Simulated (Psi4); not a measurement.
# M06-2X/aug-cc-pVDZ run of AlH3Cl− (SMILES [H][Al-]([H])([H])[Cl])

What is the energy change on altering one bond length of AlH3Cl− at M06-2X/aug-cc-pVDZ? 

Program for the calculation: Psi4 1.11.

6 further runs of the same task are left out: 4 that didn't finish, 2 set aside as unsound or not needed.

### Step 1. Starting point

AlH3Cl− has 5 atoms, charge -1, and is taken as a singlet. As SMILES, `[H][Al-]([H])([H])[Cl]`. Geometry: a GFN2-xTB relaxation, a rough one for these elements and not checked as a minimum.

Bond lengths: Al1–Cl2 2.096 Å, Al1–H3 1.609 Å, Al1–H4 1.608 Å, Al1–H5 1.609 Å. Angles: Cl2–Al1–H3 107.0°, Cl2–Al1–H4 107.2°, Cl2–Al1–H5 107.4°, H3–Al1–H4 111.6°, H3–Al1–H5 111.7°, H4–Al1–H5 111.8°.

### Step 2. Energy and forces at M06-2X/aug-cc-pVDZ

The input, alclh3.inp:

```
memory 1600 mb

molecule {
  -1 1
  Al    -0.002450     0.000420    -0.134210
  Cl     0.013850    -0.018360     1.961810
  H      1.532100     0.011680    -0.616990
  H     -0.775390     1.334390    -0.590440
  H     -0.768110    -1.328130    -0.620160
  units angstrom
  symmetry c1
}

set globals {
  basis aug-cc-pVDZ
  puream true
  e_convergence 1e-09
  d_convergence 1e-08
  scf_type pk
  dft_radial_points 99
  dft_spherical_points 590
}

e, wfn = gradient('m06-2x', return_wfn=True)
oeprop(wfn, 'WIBERG_LOWDIN_INDICES', 'MULLIKEN_CHARGES', 'QUADRUPOLE')
print_variables()
```

Command:

```console
$ psi4 alclh3.inp alclh3.out -n 1
```

alclh3.out:

```text
[...]
  Running in c1 symmetry.
[...]
  Nuclear repulsion =   78.229455153542773
[...]
  Multiplicity = 1
[...]
  Nalpha       = 17
  Nbeta        = 17
[...]
    Number of basis functions: 81
[...]
   @RKS iter   1:  -704.41910707199122   -4.63218e-01   3.56970e-03 DIIS/ADIIS
[...]
   @RKS iter   9:  -704.49121925773306   -1.60298e-11   5.81452e-09 DIIS
[...]
    Orbital Energies [Eh]
    ---------------------
    Doubly Occupied:
       1A   -102.441434     2A    -56.654289     3A     -9.589857
       4A     -7.308565     5A     -7.305995     6A     -7.305992
       7A     -4.166987     8A     -2.669674     9A     -2.666600
      10A     -2.666595    11A     -0.705500    12A     -0.303343
      13A     -0.205703    14A     -0.205688    15A     -0.203437
      16A     -0.132901    17A     -0.132555
[...]
  @RKS Final Energy:  -704.49121925773306
   => Energetics <=
    Nuclear Repulsion Energy =             78.2294551535427729
    One-Electron Energy =               -1137.5988640116936494
    Two-Electron Energy =                 377.7345741806629462
    DFT Exchange-Correlation Energy =     -22.8563845802451375
    Empirical Dispersion Energy =           0.0000000000000000
    VV10 Nonlocal Energy =                  0.0000000000000000
    Total Energy =                       -704.4912192577329506
[...]
  -Total Gradient:
     Atom            X                  Y                   Z
    ------   -----------------  -----------------  -----------------
       1       -0.000049210083    -0.000373480917     0.037849652512
       2       -0.000235220015     0.000513080653    -0.046381694518
       3       -0.004350309029     0.000019005998     0.002921109095
       4        0.002396451200    -0.003905676998     0.002831820333
       5        0.002233407261     0.003751682358     0.002753578273
[...]
 Multipole Moments:
 ------------------------------------------------------------------------------------
     Multipole            Electronic (a.u.)      Nuclear  (a.u.)        Total (a.u.)
 ------------------------------------------------------------------------------------
 L = 1.  Multiply by 2.5417464519 to convert [e a0] to [Debye]
 Dipole X            :          0.0311019           -0.0271630            0.0039390
 Dipole Y            :         -0.0556952            0.0423776           -0.0133175
 Dipole Z            :          5.5312903           -4.3269246            1.2043656
 Magnitude           :                                                    1.2044457
 L = 2.  Multiply by 1.3450342976 to convert [e a0^2] to [Debye ang]
 Quadrupole XX       :        -40.2037425           12.6443510          -27.5593915
 Quadrupole XY       :         -0.0040859            0.0025275           -0.0015584
[...]
  Mulliken Charges: (a.u.)
   Center  Symbol    Alpha    Beta     Spin     Total
       1    AL     6.77740  6.77740  0.00000 -0.55479
       2    CL     8.76222  8.76222  0.00000 -0.52444
       3     H     0.48682  0.48682  0.00000  0.02635
       4     H     0.48659  0.48659  0.00000  0.02683
       5     H     0.48697  0.48697  0.00000  0.02605
   Total alpha = 17.00000, Total beta = 17.00000, Total charge = -1.00000
  Wiberg Bond Indices using Orthogonal Lowdin Orbitals:
[...]
```

Wall time 35 s (1 thread of Intel Xeon 6975P-C (Granite Rapids), shared host); peak memory 0.98 GiB.

### Step 3. The distorted shape, same level

The input, alclh3.xyz:

```xyz
5
AlClH3
Al     0.227242     0.398974     0.011571
Cl     0.243542     0.380194     2.107591
H      1.761792     0.410234    -0.471209
H     -0.545698     1.732944    -0.444659
H     -0.768110    -1.328130    -0.620160
```

The input, run.py:

```python
import psi4

psi4.set_memory(1600000000)
psi4.set_num_threads(1)
psi4.set_output_file('output.dat', False)

with open('alclh3.xyz') as f:
    atoms = ''.join(f.readlines()[2:])
mol = psi4.geometry('-1 1\n' + atoms + 'symmetry c1')

options = {'basis': 'aug-cc-pVDZ', 'reference': 'rks', 'puream': True, 'e_convergence': 1e-09, 'd_convergence': 1e-08, 'scf_type': 'pk', 'dft_radial_points': 99, 'dft_spherical_points': 590}
psi4.set_options(options)

e, wfn = psi4.gradient('M06-2X', molecule=mol, return_wfn=True)
psi4.oeprop(wfn, 'QUADRUPOLE', 'MAYER_INDICES', 'WIBERG_LOWDIN_INDICES', title='M06-2X')
print('gradient / Eh bohr^-1')
print(e.np.round(6))
print(f'energy = {wfn.energy():.10f} Eh')
for k, v in sorted(psi4.core.scalar_variables().items()):
    print(f'{k:45s} {v:18.10f}')
```

Command:

```console
$ python run.py
```

output.dat:

```text
[...]
  Running in c1 symmetry.
[...]
  Nuclear repulsion =   76.856035291142362
[...]
  Multiplicity = 1
[...]
  Nalpha       = 17
  Nbeta        = 17
[...]
    Number of basis functions: 81
[...]
   @RKS iter   1:  -704.40360331468207   -5.14961e-01   3.37780e-03 ADIIS/DIIS
[...]
   @RKS iter  10:  -704.46835048979824   -3.06954e-12   4.62891e-09 DIIS
[...]
    Orbital Energies [Eh]
    ---------------------
    Doubly Occupied:
       1A   -102.454164     2A    -56.691599     3A     -9.602442
       4A     -7.321230     5A     -7.318560     6A     -7.318471
       7A     -4.199262     8A     -2.701893     9A     -2.699387
      10A     -2.698690    11A     -0.717560    12A     -0.308635
      13A     -0.217572    14A     -0.217021    15A     -0.205071
      16A     -0.146564    17A     -0.111645
[...]
  @RKS Final Energy:  -704.46835048979824
   => Energetics <=
    Nuclear Repulsion Energy =             76.8560352911423621
    One-Electron Energy =               -1134.3048595779137031
    Two-Electron Energy =                 375.8021945400670916
    DFT Exchange-Correlation Energy =     -22.8217207430939801
    Empirical Dispersion Energy =           0.0000000000000000
    VV10 Nonlocal Energy =                  0.0000000000000000
    Total Energy =                       -704.4683504897981265
[...]
  -Total Gradient:
     Atom            X                  Y                   Z
    ------   -----------------  -----------------  -----------------
       1        0.015680158783     0.026974368843     0.045823385764
       2        0.000699602212     0.002024228737    -0.041051586560
       3       -0.000726305844     0.002852308893     0.002930110427
       4        0.003017564079     0.000646442407     0.002879217118
       5       -0.018669774724    -0.032490164880    -0.010637734779
[...]
 Multipole Moments:
 ------------------------------------------------------------------------------------
     Multipole            Electronic (a.u.)      Nuclear  (a.u.)        Total (a.u.)
 ------------------------------------------------------------------------------------
 L = 1.  Multiply by 2.5417464519 to convert [e a0] to [Debye]
 Dipole X            :          0.5838474           -0.2390379            0.3448095
 Dipole Y            :          0.9016628           -0.3252607            0.5764021
 Dipole Z            :          5.9273032           -4.4613975            1.4659057
 Magnitude           :                                                    1.6124555
 L = 2.  Multiply by 1.3450342976 to convert [e a0^2] to [Debye ang]
 Quadrupole XX       :        -42.4546166           14.0983860          -28.3562306
 Quadrupole XY       :         -3.9133710            2.5056509           -1.4077202
[...]
```

Standard output:

```text
gradient / Eh bohr^-1
[[ 0.01568   0.026974  0.045823]
 [ 0.0007    0.002024 -0.041052]
 [-0.000726  0.002852  0.00293 ]
 [ 0.003018  0.000646  0.002879]
 [-0.01867  -0.03249  -0.010638]]
energy = -704.4683504898 Eh
CURRENT ENERGY                                   -704.4683504898
CURRENT REFERENCE ENERGY                         -704.4683504898
DD SOLVATION ENERGY                                 0.0000000000
DFT FUNCTIONAL TOTAL ENERGY                      -704.4683504898
DFT TOTAL ENERGY                                 -704.4683504898
DFT VV10 ENERGY                                     0.0000000000
DFT XC ENERGY                                     -22.8217207431
GRID ELECTRONS ALPHA                               16.9999983131
GRID ELECTRONS BETA                                16.9999983131
GRID ELECTRONS TOTAL                               33.9999966262
NUCLEAR REPULSION ENERGY                           76.8560352911
ONE-ELECTRON ENERGY                             -1134.3048595779
PCM POLARIZATION ENERGY                             0.0000000000
PE ENERGY                                           0.0000000000
SCF ITERATION ENERGY                             -704.4683504898
SCF ITERATIONS                                     10.0000000000
SCF TOTAL ENERGY                                 -704.4683504898
TWO-ELECTRON ENERGY                               375.8021945401
XC GRID RADIAL POINTS                              99.0000000000
XC GRID SPHERICAL POINTS                          590.0000000000
XC GRID TOTAL POINTS                           284267.0000000000
```

Run time: 41 s. Hardware: 1 thread of Intel Xeon 6975P-C (Granite Rapids), shared host; peak memory 1.2 GiB.

### Step 4. Results

At M06-2X/aug-cc-pVDZ:

| quantity | value |
| --- | --- |
| first shape: total energy | -704.49122 Eh |
| first shape: HOMO energy | -3.61 eV |
| first shape: LUMO energy | 2.89 eV |
| first shape: HOMO–LUMO gap (to an unbound level, set by the basis) | 6.50 eV |
| first shape: largest force on an atom | 2.385 eV/Å |
| distorted shape: total energy | -704.46835 Eh |
| distorted shape: HOMO energy | -3.04 eV |
| distorted shape: LUMO energy | 2.86 eV |
| distorted shape: HOMO–LUMO gap (to an unbound level, set by the basis) | 5.90 eV |
| distorted shape: largest force on an atom | 2.851 eV/Å |
| energy change with the Al1–H5 bond stretched from 1.609 to 2.091 Å | 0.622 eV |

With the Al1–H5 bond stretched from 1.609 to 2.091 Å the energy rises by 0.62 eV (14.4 kcal/mol). The first shape isn't relaxed at this level, so the change isn't measured from a minimum. The largest force (first shape) is 2.39 eV/Å: the shape isn't a stationary point for this species at this level.
